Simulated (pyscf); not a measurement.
PySCF, gas phase, ωB97X-D3(BJ)/def2-SVP geometries.

Q: Estimate by transition-state theory the rate constant of H₃C–SiH₂–SiH₃ (SMILES C[SiH2][SiH3]) + H• (SMILES [H]) -> H₃C–SiH•–SiH₃ (SMILES C[SiH][SiH3]) + H₂ (SMILES [H][H]) (doublet surface; H–Si broken, H–H formed) at 600 K, with ωB97M-D3(BJ)/def2-TZVP energies (ideal gas, 1 atm, RRHO with modes under 100 cm⁻¹ raised to 100, one conformer, R ln 2 for chiral ones without a mode under 150 cm⁻¹; no tunnelling).

A: The electronic barrier is 3.9 kcal/mol and the thermal terms add +11.0, so ΔG‡ = 15.0 kcal/mol. With k_BT/h = 1.25e+13 s⁻¹ and RT = 1.192 kcal/mol, and a volume of 8.18e-20 cm³ per molecule at 1 atm, k = 3.6e-12 cm³ molecule⁻¹ s⁻¹. This counts the attack on one hydrogen of the SiH₂ group: the saddle has a mode under 150 cm⁻¹, so no R ln 2 is added for its mirror image, and counting both equivalent hydrogens would double k. Wigner's tunnelling factor for 847i cm⁻¹ would be 1.17. A shift of 1 kcal/mol in the barrier changes k by a factor 2.3. This is the saddle that the search found; another between the same sides may lie lower. The angle at the transferred H is 174°.
